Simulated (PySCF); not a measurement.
Geometries of 2 isomers of C8H6N2, from PySCF, PBE0-D3(BJ)/def2-SVP geometry optimisation, gas phase. One conformer each, no zero-point energy, no frequencies.

Problem. Which isomer lies lower at this level?
A.
```xyz
16
angstrom
N     -2.647   -1.986   -0.636
C     -1.772   -1.372   -0.191
C     -0.670   -0.638    0.368
C      0.720   -1.268    0.324
C      1.641   -0.099    0.123
C      0.987    1.052   -0.059
C     -0.490    0.870    0.075
C     -1.387    1.606   -0.774
N     -2.092    2.221   -1.456
C     -0.954    0.388    1.429
H      0.935   -1.829    1.249
H      0.796   -1.987   -0.509
H      2.728   -0.201    0.137
H      1.434    2.029   -0.249
H     -2.005    0.546    1.679
H     -0.242    0.484    2.252
```
B.
```xyz
16
angstrom
C     -2.036    0.838   -0.002
C     -2.164   -0.570   -0.052
C     -1.048   -1.377   -0.077
C      0.238   -0.789   -0.053
C      1.457   -1.520   -0.076
N      2.644   -0.973   -0.055
N      2.766    0.366   -0.007
C      1.697    1.118    0.018
C      0.366    0.620   -0.003
C     -0.792    1.429    0.023
H     -2.936    1.457    0.017
H     -3.161   -1.017   -0.071
H     -1.141   -2.465   -0.116
H      1.436   -2.616   -0.114
H      1.875    2.199    0.056
H     -0.688    2.517    0.061
```

Solution. B. That is phthalazine (`c1ccc2cnncc2c1`), 37.7 kcal/mol below the other.

| SMILES | atoms numbered as above | E (Eh) | relative (kcal/mol) | relative (kJ/mol) | dipole (D) |
| --- | --- | --- | --- | --- | --- |
| c1ccc2cnncc2c1 | [cH:1]1[cH:2][cH:3][c:4]2[cH:5][n:6][n:7][cH:8][c:9]2[cH:10]1 | -417.16174 | 0.0 | 0.0 | 5.08 |
| N#C[C@@]12CC=C[C@]1(C#N)C2 | [N:1]#[C:2][C@@:3]12[CH2:4][CH:5]=[CH:6][C@:7]1([C:8]#[N:9])[CH2:10]2 | -417.10165 | 37.7 | 157.8 | 6.47 |

As drawn, the lower has an aromatic ring and an N–N linkage, which the higher lacks; the higher has a three-membered ring, a C≡N group and a C=C bond outside aromatic rings, which the lower lacks.

Of two timed runs behind this (PBE0-D3(BJ)/def2-SVP geometry optimisation; inputs of 16 atoms), the shorter needed 54 s of wall time and the longer 66 s, on one thread (processor not recorded).
